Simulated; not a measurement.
A made-up structure of C₃H₄N (charge -1), closed shell:

```xyz
8
angstrom
C -0.5153 1.1207 -0.0657
C 0.5553 0.2857 0.0170
C 0.0997 -2.0811 0.3611
N 0.6374 -0.9645 0.6984
H -1.4757 0.8370 0.3552
H -0.4210 2.1377 -0.4361
H 1.5112 0.6474 -0.3722
H -0.3979 -1.9815 -0.5695
```

It is relaxed with PBE-D4/def2-SVPD and then PBE0-D4/def2-TZVPD. Atoms count as bonded within 1.22 times the sum of their covalent radii (H–H: 0.88 Å). The end point is not checked to be a true minimum.

Question: Does its bonding change? (A judgement: the text doesn't fix the answer.)

Answer: By the calculation: No: no bond forms or breaks.

Where it ends: The first stage lowers the energy by 0.24 eV in 8 steps. It ends as C₃H₄N ([CH][N][CH][CH2]), total charge -1:
```
atom    x (Å)    y (Å)    z (Å)
  C1  -0.4922   1.0265  -0.0632
  C2   0.6325   0.2903   0.0433
  C3   0.0396  -1.9944   0.3874
  N4   0.7547  -0.9384   0.6254
  H5  -1.4411   0.6388   0.2926
  H6  -0.4671   2.0335  -0.4676
  H7   1.5758   0.7334  -0.2928
  H8  -0.6084  -1.7883  -0.5368
```

Labels in which every atom is bracketed show which atoms are joined, not bond orders.

For scale, one of the runs: PBE0-D4/def2-TZVPD relaxation, 184 basis functions, launched by `dft run in.yaml --threads 2 --pin off --events-out ev --progress --plain --max-ram 4352MiB`. The run took about 36 s on 2 CPU threads of an Arm Neoverse V2 (shared host).
